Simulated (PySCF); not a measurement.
Gas-phase reaction: (CH3)2SiF2 + C2H6 + c-Si3H6 = 4 CH3SiH + 2 HF

Method: PySCF energies plus ideal-gas RRHO corrections (1 bar). † marks an energy on the PBE0/def2-TZVP geometry and frequencies; other levels use their own. All species are closed-shell singlets. c-Si3H6, CH3SiH: computed as isolated molecules; such fragments, hydroxides, amides, oligomers or adducts are transient or little studied in the gas.

PBE0/def2-QZVP† gives ΔH°(298 K) = 1074 kJ.

Task: What do PBE/def2-SVP, ωB97M-V/def2-TZVP†, M06-2X/def2-TZVP† give?

Result: PBE/def2-SVP: 1083 kJ; ωB97M-V/def2-TZVP†: 1030 kJ; M06-2X/def2-TZVP†: 1038 kJ. For scale, ΔH°(298 K) is 1074 kJ at this level, 1030 kJ at ωB97M-V/def2-TZVP†, and runs from 915 to 1165 kJ over the 19 levels computed.
